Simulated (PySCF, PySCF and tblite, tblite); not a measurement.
# C4H10O: conformers and averaged spectra, part 4 of 4

PySCF and tblite. Atoms count from 0. The steps go on from the part before.

## 22. Couplings, conformer 4: B3LYP/pcSseg-1+pcJ-1

What the job is given:

```
{"job": {"xc": "B3LYP", "basis": {"default": "pcSseg-1", "H": "pcJ-1"}, "nuclei": ["H", "F", "P", "Si", "B"], "kind": "j"}, "charge": 0, "multiplicity": 1}
C     -2.302257    -0.096659    -0.114064
C     -0.994773    -0.627446     0.457943
C      0.203545     0.170292    -0.042849
O      1.378038    -0.369059     0.521037
C      2.541002     0.302428     0.118991
H     -2.452069     0.941947     0.172845
H     -2.296465    -0.154228    -1.200406
H     -3.140929    -0.680153     0.256711
H     -0.856245    -1.672026     0.176070
H     -1.012004    -0.577635     1.547484
H      0.101303     1.230106     0.243261
H      0.258543     0.123882    -1.143075
H      2.675516     0.253004    -0.969640
H      3.375196    -0.194775     0.609882
H      2.517184     1.358311     0.419241
```

What it wrote:

```text
coarse grid: 11632 points
cycle   1  E = -233.5166288913  dE =  3.118e-01  |g| = 6.397e-01  |ddm| = 2.707e+00
cycle   2  E = -233.4144484640  dE =  1.022e-01  |g| = 9.765e-01  |ddm| = 1.538e+00
cycle   3  E = -233.5988384826  dE = -1.844e-01  |g| = 1.046e-01  |ddm| = 1.055e+00
cycle   4  E = -233.6006472733  dE = -1.809e-03  |g| = 4.013e-02  |ddm| = 8.699e-02
cycle   5  E = -233.6010214989  dE = -3.742e-04  |g| = 5.092e-03  |ddm| = 3.155e-02
cycle   6  E = -233.6010264160  dE = -4.917e-06  |g| = 1.750e-03  |ddm| = 4.445e-03
final grid: 109760 points
cycle   7  E = -233.6522297796  dE = -3.953e-05  |g| = 7.219e-03  |ddm| = 1.941e-02
cycle   8  E = -233.6522204168  dE =  9.363e-06  |g| = 9.869e-03  |ddm| = 1.132e-02
cycle   9  E = -233.6522413630  dE = -2.095e-05  |g| = 1.041e-03  |ddm| = 6.871e-03
cycle  10  E = -233.6522415641  dE = -2.012e-07  |g| = 1.763e-04  |ddm| = 1.011e-03
cycle  11  E = -233.6522415700  dE = -5.852e-09  |g| = 5.186e-05  |ddm| = 1.573e-04
cycle  12  E = -233.6522415706  dE = -6.076e-10  |g| = 1.283e-05  |ddm| = 4.456e-05
converged SCF energy = -233.6522415706

Indirect spin-spin couplings (Hz)
  i      j    bonds     total        FC       PSO       DSO        SD
  5 H    6 H    2    -12.933   -12.785     2.543    -2.691         -
  5 H    7 H    2    -13.886   -13.717     2.621    -2.790         -
  5 H    8 H    3     15.711    16.136     2.476    -2.900         -
  5 H    9 H    3      4.087     4.212     0.423    -0.549         -
  5 H   11 H    4     -0.345    -0.240     0.374    -0.480         -
  6 H    7 H    2    -13.882   -13.713     2.621    -2.790         -
  6 H    8 H    3      4.090     4.215     0.423    -0.548         -
  6 H    9 H    3     15.710    16.134     2.475    -2.900         -
  6 H   10 H    4     -0.345    -0.240     0.374    -0.480         -
  7 H    8 H    3      3.974     4.108     0.414    -0.547         -
  7 H    9 H    3      3.978     4.111     0.413    -0.546         -
  7 H   10 H    4     -0.621    -0.402     1.268    -1.487         -
  7 H   11 H    4     -0.621    -0.401     1.268    -1.487         -
  8 H    9 H    2    -13.000   -12.976     2.113    -2.138         -
  8 H   10 H    3     12.226    12.669     2.358    -2.802         -
  8 H   11 H    3      4.747     4.815     0.222    -0.290         -
  8 H   13 H    5     -0.244    -0.077     0.762    -0.929         -
  9 H   10 H    3      4.746     4.814     0.222    -0.290         -
  9 H   11 H    3     12.228    12.671     2.358    -2.801         -
  9 H   13 H    5     -0.244    -0.077     0.762    -0.929         -
 10 H   11 H    2     -7.987    -7.938     1.731    -1.780         -
 10 H   12 H    4      0.592     0.751     0.557    -0.716         -
 10 H   13 H    4     -0.766    -0.422     1.537    -1.881         -
 10 H   14 H    4      0.342     0.146    -1.296     1.492         -
 11 H   12 H    4      0.342     0.147    -1.294     1.489         -
 11 H   13 H    4     -0.767    -0.423     1.536    -1.880         -
 11 H   14 H    4      0.591     0.751     0.562    -0.722         -
 12 H   13 H    2    -11.681   -11.404     2.396    -2.674         -
 12 H   14 H    2     -8.845    -8.636     2.257    -2.466         -
 13 H   14 H    2    -11.689   -11.411     2.396    -2.673         -
```

It took 11 s on 1 thread of Intel Xeon 6975P-C, shared host; peak memory 0.87 GiB.

This run: HOMO -7.03 eV, LUMO 1.21 eV; dipole 1.14 D.

## 23. Boltzmann average: properties at PBE0/pcSseg-1

What the job is given:

```
{"job": {"study": "conf", "smiles": "CCCOC", "search": {"seed": 4426, "n_embed": 90, "ff_keep": 18, "window": 4.0, "nmax": 7, "temps": [200, 250, 298.15, 350, 400], "t_ref": 298.15, "order": 0.002, "geom": true}, "level": {"nmr": {"xc": "PBE0", "basis": "pcSseg-1"}, "sp": {"xc": "PBE0", "basis": "def2-TZVP"}, "j": {"xc": "B3LYP", "basis": {"default": "pcSseg-1", "H": "pcJ-1"}, "nuclei": ["H", "F", "P", "Si", "B"], "top": 4}}, "kind": "conf"}, "charge": 0, "multiplicity": 1}
C     -2.015114     0.294203    -0.061041
C     -1.065455    -0.815347    -0.494196
C      0.370820    -0.315471    -0.605577
O      0.836819     0.033583     0.678804
C      2.148977     0.522781     0.673467
H     -1.681384     0.712700     0.884269
H     -2.038515     1.088703    -0.803988
H     -3.023386    -0.093247     0.062980
H     -1.370396    -1.216791    -1.462482
H     -1.089346    -1.623247     0.238178
H      0.418356     0.560350    -1.273285
H      1.014469    -1.101624    -1.034186
H      2.401818     0.753953     1.706323
H      2.235309     1.432297     0.064149
H      2.852615    -0.224854     0.283852
```

What it wrote:

```text
conformer  sym    E(xTB)   E(DFT)   G(298.15 K)  weight  dipole/D
    1     C1      0.000    1.376    1.519   0.0463    1.280
    2     C1      0.182    0.000    0.000   0.6008    1.057
    3     C1      0.132    1.157    1.360   0.0605    1.237
    4     Cs      0.067    0.098    0.428   0.2916    1.033
    5     C1      1.561    3.676    3.994   0.0007    1.226

mean shielding (ppm) by class
class atoms           200 K      250 K   298.15 K      350 K      400 K
  0 C  0             173.73    173.797    173.857    173.911    173.952
  1 C  1            159.045    159.211    159.378    159.548    159.696
  2 C  2            108.013     108.04    108.075    108.113    108.149
  3 O  3            309.321    309.597    309.874    310.148    310.376
  4 C  4            125.525    125.636    125.748    125.862    125.962
  5 H  5,6,7         30.705     30.709     30.712     30.715     30.717
  6 H  8,9            30.14     30.142     30.143     30.145     30.146
  7 H  10,11          28.39     28.382     28.373     28.364     28.355
  8 H  12,13,14      28.195     28.198     28.202     28.205     28.208
```

Wall time 1.9 min (1 thread of Intel Xeon 6975P-C, shared host). This counts the runs that the step sums up.

The search (ETKDG and KDG, MMFF94s, GFN2-xTB) embedded 90 structures, kept 5 distinct ones after the force field and 5 after xTB; 5 were carried on (window 4.0 kcal/mol at the search's own energies). Energies: PBE0/def2-TZVP with D3(BJ).

Conformer by conformer (298 K):

```
no.  group  mirror pair  ΔE xTB  ΔE DFT    ΔG  weight (%)  μ (D)  C0–C1–C2–O3 (°)  C1–C2–O3–C4 (°)      A, B, C (GHz)
  1     C1          yes    0.00    1.38  1.52         4.6   1.28              173               72  14.01, 2.41, 2.26
  2     C1          yes    0.18    0.00  0.00        60.1   1.06               66             -179  12.42, 2.62, 2.39
  3     C1          yes    0.13    1.16  1.36         6.1   1.24              -60              -73   9.19, 3.01, 2.82
  4     Cs           no    0.07    0.10  0.43        29.2   1.03              180             -180  20.15, 2.13, 2.02
  5     C1          yes    1.56    3.68  3.99         0.1   1.23             -101               70   8.48, 3.24, 2.65
```

Energies in kcal/mol. ΔG holds xTB vibrations and rotation, symmetry numbers and mirror pairs.

Weights (%) by temperature:

```
no.  200 K  250 K  298 K  350 K  400 K
  2   66.3   63.1   60.1   57.2   54.7
  4   29.8   29.7   29.2   28.4   27.6
  3    2.3    4.2    6.1    7.9    9.4
  1    1.5    3.0    4.6    6.4    7.9
  5    0.0    0.0    0.1    0.2    0.3
```

Other ways of weighting, at the same temperature:

| scheme | 2 | 4 | 3 | 1 | 5 | mean μ (D) |
| --- | --- | --- | --- | --- | --- | --- |
| DFT free energy | 60 | 29 | 6 | 5 | 0 | 1.07 |
| DFT energy, symmetry counted | 60 | 25 | 9 | 6 | 0 | 1.08 |
| DFT energy alone | 48 | 41 | 7 | 5 | 0 | 1.07 |
| xTB energy, symmetry counted | 24 | 15 | 26 | 33 | 2 | 1.18 |
| xTB free energy | 28 | 19 | 21 | 30 | 2 | 1.16 |
| lowest conformer only | 100 | 0 | 0 | 0 | 0 | 1.06 |
| equal weights | 20 | 20 | 20 | 20 | 20 | 1.17 |
| conformers found from three starts alone | 64 | 31 | 0 | 5 | 0 | 1.06 |

Shifts against references run at the same level (17O H2O 336.1, 1H TMS 31.72, 13C TMS 186.9 ppm of shielding), by class of atoms, at 298 K:

```csv
atoms,environment,no. 2,no. 4,no. 3,average
C2,sp3 CH2 bonded to O,78.3,80.4,76.5,78.9
C4,methyl carbon bonded to O,61.5,61.5,57.5,61.2
C1,sp3 CH2,28.2,27.8,22.7,27.5
C0,methyl carbon,14.0,11.7,12.1,13.1
"H12, H13, H14",hydrogen on a methyl carbon bonded to O,3.53,3.52,3.39,3.51
"H10, H11",hydrogen on an sp3 CH2 bonded to O,3.34,3.25,3.63,3.34
"H8, H9",hydrogen on an sp3 CH2,1.54,1.67,1.45,1.57
"H5, H6, H7",hydrogen on a methyl carbon,1.06,0.91,1.02,1.00
O3,ether oxygen,26.2,29.2,10.5,26.2
```

Couplings (Hz, B3LYP/pcSseg-1+pcJ-1; one pair named for each class), from conformers that hold 100 % of the weight:

```
   pair  bonds  no. 2  no. 4  no. 3  average
  H5–H6      2  -13.4  -13.6  -13.5    -13.5
  H8–H9      2  -13.7  -13.0  -14.2    -13.4
H12–H13      2  -10.8  -10.7  -10.9    -10.8
H10–H11      2   -8.6   -8.0  -12.3     -8.8
  H5–H8      3    7.6    7.9    7.6      7.7
 H8–H11      3    7.7    4.8    7.9      6.7
 H8–H10      3    2.2   12.2    2.9      5.6
```

Effective distances for nuclear Overhauser effects, ⟨r⁻⁶⟩^(−1/6) over all pairs of two classes (Å): H8···H10 2.60; H5···H8 2.61; H10···H12 2.78; H5···H10 3.06; H8···H12 3.94; H5···H12 4.75.

## 24. Results

This closing draws on all 4 parts.

| quantity | value |
| --- | --- |
| conformers | 5; the first in weight is no. 2 (C1), 60 % at 298 K |
| root-mean-square dipole | 1.07 D |
| averaged 13C shifts (PBE0/pcSseg-1) | 78.9, 61.2, 27.5, 13.1 ppm |
| averaged 1H shifts (PBE0/pcSseg-1) | 3.51, 3.34, 1.57, 1.00 ppm |
| stages that failed or stayed incomplete | 1 |

What this shows: At 298 K conformer 2 holds 60 % of the ensemble (66 % at 200 K, 55 % at 400 K). xTB puts no. 1 lowest, DFT no. 2. Among conformers over 5 %, C1 differs by 5.5 ppm, while the average moves by 0.7 ppm from 200 to 400 K. Among vicinal couplings, H8–H10 differs most between the conformers listed (2.2 for no. 2, 12.2 for no. 4, 2.9 for no. 3; average 5.6 Hz).
